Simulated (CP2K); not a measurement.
**Si2H6 (disilane): MP2/aug-cc-pVDZ**

What is the energy change on altering one bond length of Si2H6 (disilane) at MP2/aug-cc-pVDZ? 

The results are computed with CP2K 2026.2.

### Step 1. Starting point

Si2H6: 8 atoms, total charge 0, spin state singlet. SMILES: `[SiH3][SiH3]`. The coordinates come from a PBE0-D4/def2-TZVP relaxation.

Bond lengths: Si1–Si2 2.338 Å, Si1–H3 1.488 Å, Si1–H4 1.488 Å, Si1–H5 1.488 Å, Si2–H6 1.488 Å, Si2–H7 1.488 Å, Si2–H8 1.488 Å. Some angles: Si1–Si2–H6 110.3°, Si1–Si2–H7 110.3°, Si1–Si2–H8 110.3°, Si2–Si1–H3 110.3°, Si2–Si1–H4 110.3°, Si2–Si1–H5 110.3°, H6–Si2–H7 108.7°, H6–Si2–H8 108.7°, H7–Si2–H8 108.7°, H3–Si1–H4 108.7°.

### Step 2. The energy at MP2/aug-cc-pVDZ

File mol.inp:

```
&GLOBAL
 PROJECT mol
 RUN_TYPE ENERGY
 PRINT_LEVEL MEDIUM
&END

&FORCE_EVAL
 METHOD QUICKSTEP
 &DFT
  BASIS_SET_FILE_NAME ./aug_cc_pvdz.basis
  POTENTIAL_FILE_NAME POTENTIAL
  CHARGE 0
  MULTIPLICITY 1
  &QS
   METHOD GAPW
   EPS_DEFAULT 1.0E-10
  &END
  &MGRID
   CUTOFF 280
   REL_CUTOFF 50
   NGRIDS 4
  &END
  &POISSON
   PERIODIC NONE
   POISSON_SOLVER MULTIPOLE
  &END
  &SCF
   SCF_GUESS ATOMIC
   EPS_SCF 1.0E-07
   MAX_SCF 100
   ADDED_MOS 3
   &DIAGONALIZATION
    ALGORITHM STANDARD
   &END
   &MIXING
    METHOD DIRECT_P_MIXING
    ALPHA 0.4
   &END
  &END
  &XC
   &XC_FUNCTIONAL NONE
   &END
   &HF
    FRACTION 1
    &SCREENING
     EPS_SCHWARZ 1.0E-10
     SCREEN_ON_INITIAL_P F
    &END
    &INTERACTION_POTENTIAL
     POTENTIAL_TYPE COULOMB
    &END
    &MEMORY
     MAX_MEMORY 1050
    &END
   &END
   &WF_CORRELATION
    &MP2
     METHOD DIRECT_CANONICAL
    &END
    MEMORY 900
   &END
  &END
  &PRINT
   &MOMENTS
    PERIODIC F
    REFERENCE COM
    MAX_MOMENT 1
   &END
   &MO ON
    ENERGIES T
    OCCUPATION_NUMBERS T
    NDIGITS 6
    &EACH
     QS_SCF 0
    &END
    ADD_LAST NUMERIC
   &END
   &LOWDIN ON
   &END
   &HIRSHFELD OFF
   &END
  &END
 &END
 &SUBSYS
  &CELL
   ABC [angstrom] 11 11.9 12.2
   PERIODIC NONE
  &END
  &COORD
   UNIT bohr
   Si    -0.6434517     0.9263437    -1.8989858
   Si     0.6869154    -0.9531779     1.8727186
   H      1.5758426     1.7918383    -3.3918694
   H     -2.1030762    -0.9144385    -3.4428920
   H     -2.2827892     3.1446932    -1.3566344
   H      2.1523981     0.8855257     3.4134123
   H      2.3207727    -3.1756848     1.3303672
   H     -1.5325679    -1.8126253     3.3686258
  &END
  &TOPOLOGY
   &CENTER_COORDINATES
   &END
  &END
  &KIND Si
   BASIS_SET aug-cc-pVDZ
   POTENTIAL ALL
   LEBEDEV_GRID 194
   RADIAL_GRID 100
  &END
  &KIND H
   BASIS_SET aug-cc-pVDZ
   POTENTIAL ALL
   LEBEDEV_GRID 194
   RADIAL_GRID 100
  &END
 &END
&END
```

Command:

```bash
$ OMP_NUM_THREADS=1 cp2k.psmp -i mol.inp > mol.out 2>&1
```

Standard output:

```text
CP2K| version string:                                       CP2K version 2026.2
[...]
 GLOBAL| Method name                                                        CP2K
[...]
 GLOBAL| Run type                                                         ENERGY
[...]
 DFT| Spin restricted Kohn-Sham (RKS) calculation                            RKS
 DFT| Multiplicity                                                             1
[...]
 DFT| Charge                                                                   0
[...]
 QS| Method:                                                                GAPW
[...]
 QS| Density cutoff [a.u.]:                                                140.0
[...]
 QS| Relative density cutoff [a.u.]:                                        25.0
[...]
                             - Atoms:                                          8
[...]
                             - Spherical basis functions:                    108
[...]
 Number of electrons:                                                         34
[...]
     1 P_Mix/Diag. 0.40E+00    9.4     0.92550492      -581.4204234915 -5.81E+02
[...]
    16 DIIS/Diag.  0.41E-08    0.8     0.00000002      -581.3406935431  2.27E-13
  *** SCF run converged in    16 steps ***
[...]
  Overlap energy of the core charge distribution:               0.00000017976546
  Self energy of the core charge distribution:               -259.78365824267144
  Core Hamiltonian energy:                                   -320.97377540475424
  Hartree energy:                                              66.38241415220149
  Exchange-correlation energy:                                  0.00000000000000
  Hartree-Fock Exchange energy:                               -42.86281265802720
[...]
                     Mulliken Population Analysis
 #  Atom  Element  Kind  Atomic population                           Net charge
       1     Si       1         14.057343                             -0.057343
       2     Si       1         14.057358                             -0.057358
       3     H        2          0.981025                              0.018975
       4     H        2          0.980926                              0.019074
       5     H        2          0.980712                              0.019288
       6     H        2          0.980896                              0.019104
       7     H        2          0.980754                              0.019246
       8     H        2          0.980986                              0.019014
 # Total charge                             34.000000                  0.000000
[...]
  Dipole moment [Debye]
    X= -0.1237499E-03 Y=  0.1331839E-03 Z=  0.1475664E-03  Total=      0.0002342
[...]
 ENERGY| Total FORCE_EVAL ( QS ) energy [hartree]           -581.583094297491698
[...]
```

It took 36 s on 1 thread of Arm Neoverse V1, shared host; peak memory 0.79 GiB.

### Step 3. The distorted shape at the same level

File qs.inp:

```
&GLOBAL
   PROJECT_NAME qs
   RUN_TYPE ENERGY
   PRINT_LEVEL MEDIUM
&END GLOBAL

&FORCE_EVAL
   METHOD QUICKSTEP
   &DFT
      BASIS_SET_FILE_NAME ./aug_cc_pvdz.basis
      POTENTIAL_FILE_NAME POTENTIAL
      &QS
         METHOD GAPW
         EPS_DEFAULT 1.0E-10
      &END QS
      &MGRID
         CUTOFF 280
         REL_CUTOFF 50
         NGRIDS 4
      &END MGRID
      &POISSON
         PERIODIC NONE
         POISSON_SOLVER MULTIPOLE
      &END POISSON
      &SCF
         SCF_GUESS ATOMIC
         EPS_SCF 1.0E-06
         MAX_SCF 50
         &OT
            MINIMIZER DIIS
            PRECONDITIONER FULL_ALL
         &END OT
         &OUTER_SCF
            EPS_SCF 1.0E-06
            MAX_SCF 10
         &END OUTER_SCF
      &END SCF
      &XC
         &XC_FUNCTIONAL NONE
         &END XC_FUNCTIONAL
         &HF
            FRACTION 1
            &SCREENING
               EPS_SCHWARZ 1.0E-10
            &END SCREENING
            &MEMORY
               MAX_MEMORY 1050
            &END MEMORY
         &END HF
         &WF_CORRELATION
            &MP2
               METHOD DIRECT_CANONICAL
            &END MP2
            MEMORY 900
         &END WF_CORRELATION
      &END XC
      &PRINT
         &MOMENTS
            PERIODIC F
            REFERENCE COM
            MAX_MOMENT 1
         &END MOMENTS
         &MO_CUBES
            NLUMO 5
            NHOMO -1
            WRITE_CUBE F
         &END MO_CUBES
         &LOWDIN ON
         &END LOWDIN
         &HIRSHFELD OFF
         &END HIRSHFELD
      &END PRINT
   &END DFT
   &SUBSYS
      &CELL
         ABC 11.3 12.3 12.2
         PERIODIC NONE
      &END CELL
      &COORD
         Si    -0.080242     0.138019    -1.091003
         Si     0.623758    -0.856581     0.904897
         H      1.094158     0.596019    -1.881003
         H     -0.852642    -0.836081    -1.908003
         H     -1.208000     1.664100    -0.717900
         H      1.399258     0.116419     1.720197
         H      1.488358    -2.032681     0.617897
         H     -0.550742    -1.311381     1.696497
      &END COORD
      &TOPOLOGY
         &CENTER_COORDINATES
         &END CENTER_COORDINATES
      &END TOPOLOGY
      &KIND Si
         BASIS_SET aug-cc-pVDZ
         POTENTIAL ALL
         LEBEDEV_GRID 194
         RADIAL_GRID 100
      &END KIND
      &KIND H
         BASIS_SET aug-cc-pVDZ
         POTENTIAL ALL
         LEBEDEV_GRID 194
         RADIAL_GRID 100
      &END KIND
   &END SUBSYS
&END FORCE_EVAL
```

Command:

```bash
$ OMP_NUM_THREADS=1 cp2k.psmp -i qs.inp > qs.out 2>&1
```

Standard output:

```text
CP2K| version string:                                       CP2K version 2026.2
[...]
 GLOBAL| Method name                                                        CP2K
[...]
 GLOBAL| Run type                                                         ENERGY
[...]
 DFT| Spin restricted Kohn-Sham (RKS) calculation                            RKS
 DFT| Multiplicity                                                             1
[...]
 DFT| Charge                                                                   0
[...]
 QS| Method:                                                                GAPW
[...]
 QS| Density cutoff [a.u.]:                                                140.0
[...]
 QS| Relative density cutoff [a.u.]:                                        25.0
[...]
                             - Atoms:                                          8
[...]
                             - Spherical basis functions:                    108
[...]
 Number of electrons:                                                         34
[...]
     1 OT DIIS     0.15E+00    9.5     0.60932669      -524.5607630805 -5.25E+02
[...]
     5 OT DIIS     0.15E+00    0.7     0.00000072      -581.3019492365 -3.52E-09
  *** SCF run converged in     5 steps ***
[...]
  Overlap energy of the core charge distribution:               0.00000014981023
  Self energy of the core charge distribution:               -259.78365824267144
  Core Hamiltonian energy:                                   -321.15950228069750
  Hartree energy:                                              66.56769907063243
  Exchange-correlation energy:                                  0.00000000000000
  Hartree-Fock Exchange energy:                               -42.76712877278838
[...]
                     Mulliken Population Analysis
 #  Atom  Element  Kind  Atomic population                           Net charge
       1     Si       1         13.930252                              0.069748
       2     Si       1         14.014340                             -0.014340
       3     H        2          0.961929                              0.038071
       4     H        2          0.961807                              0.038193
       5     H        2          1.183025                             -0.183025
       6     H        2          0.979995                              0.020005
       7     H        2          0.988447                              0.011553
       8     H        2          0.980205                              0.019795
 # Total charge                             34.000000                  0.000000
[...]
  Dipole moment [Debye]
    X=  0.5278141E+00 Y= -0.7153982E+00 Z= -0.3706762E-01  Total=      0.8898069
[...]
 WARNING : did not converge in ot_eigensolver
 number of iterations          299  exceeded maximum
 current gradient / target gradient   2.2574269014594253E-004  /    1.0000000000000001E-005
[...]
 HOMO - LUMO gap [eV] :   11.889282
[...]
 ENERGY| Total FORCE_EVAL ( QS ) energy [hartree]           -581.545579709695517
[...]
```

Wall time 66 s (1 thread of Arm Neoverse V1, shared host); peak memory 0.81 GiB.

### Step 4. What came out

Level: MP2/aug-cc-pVDZ.

```
                                                                quantity          value
                                               first shape: total energy  -581.58309 Eh
    first shape: dipole moment (of the density that the program reports)         0.00 D
                        first shape: HOMO energy (Hartree–Fock orbitals)      -11.00 eV
                        first shape: LUMO energy (Hartree–Fock orbitals)        1.07 eV
                      first shape: HOMO–LUMO gap (Hartree–Fock orbitals)       12.08 eV
                                         first shape: correlation energy     -242.4 mEh
                                           distorted shape: total energy  -581.54558 Eh
distorted shape: dipole moment (of the density that the program reports)         0.89 D
                    distorted shape: HOMO energy (Hartree–Fock orbitals)      -10.86 eV
                    distorted shape: LUMO energy (Hartree–Fock orbitals)        1.03 eV
                  distorted shape: HOMO–LUMO gap (Hartree–Fock orbitals)       11.89 eV
                                     distorted shape: correlation energy     -243.6 mEh
      energy change with the Si1–H5 bond stretched from 1.488 to 1.934 Å       1.021 eV
```

With the Si1–H5 bond stretched from 1.488 to 1.934 Å the energy rises by 1.02 eV (24 kcal/mol). The first shape isn't relaxed at this level, so the change isn't measured from a minimum.
